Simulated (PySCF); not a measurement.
Below is a simulated gas-phase C 1s photoelectron spectrum of `C(Cl)=C(C)C` (1-chloro-2-methylpropene).

Every computed line was given a Gaussian of 0.4 eV full width at half maximum and an area set by the number of equivalent atoms; the highest printed point is 100. Method: delta-SCF UKS SCAN, pcX-2 on the ionised atom, pcseg-1 elsewhere, spin-free X2C (PySCF 2.14.0).

binding energy (eV), intensity and a bar:
```
    290.1          0 
    290.2          1 
    290.3          5 #
    290.4         15 #####
    290.5         36 ###########
    290.6         64 ###################
    290.7         89 ###########################
    290.8        100 ##############################
    290.9         93 ############################
    291.0         75 ######################
    291.1         58 #################
    291.2         51 ###############
    291.3         46 ##############
    291.4         36 ###########
    291.5         21 ######
    291.6          9 ###
    291.7          3 #
    291.8          1
```

Problem. Count the maxima, the lines and the sites behind this envelope.

Solution. The curve has 1 maximum (at 290.8 eV). Under it lie 4 lines from 4 inequivalent carbon sites. At this width some lines have no maximum of their own.

Problem. Decompose the envelope and assign each component. Numbering: `[CH3:1][C:2]([CH3:3])=[CH:4][Cl:5]`.

Solution. 
```
position (eV)  relative area  line  atoms                      environment
       290.66              1  C 1s     C2  fully substituted alkene carbon
       290.81              1  C 1s     C3                   allylic carbon
       290.94              1  C 1s     C1                   allylic carbon
       291.30              1  C 1s     C4              vinylic C–Cl carbon
```

Problem. What are the centre and the root-mean-square width of the whole band?

Solution. The area-weighted mean of the lines is 290.93 eV. Their own spread about it is 0.24 eV (rms) and each Gaussian has σ = 0.4/2.355 = 0.17 eV; the variances add, which gives 0.29 eV.

The listed C 1s values span 0.64 eV, from C2 (bonded to C (double bond) and 2 C) to C4 (bonded to Cl, C (double bond) and H). The widest gap between neighbouring values is 0.36 eV, between 290.94 and 291.30 eV. Summing the Pauling electronegativity differences to the bonded atoms, each weighted by its formal bond order, gives 0.00 for the lowest site and +0.26 for the highest; no listed site has a larger sum than the highest. The smallest sum, -1.05, belongs to C3, 0.15 eV above the lowest.

The curve has no shake-up lines and no vibrational structure. Isolated species at its GFN2-xTB geometry, gas phase.

Cost: the PySCF run behind this (12 atoms in its input) took 32 s of wall time on one thread (processor not recorded).
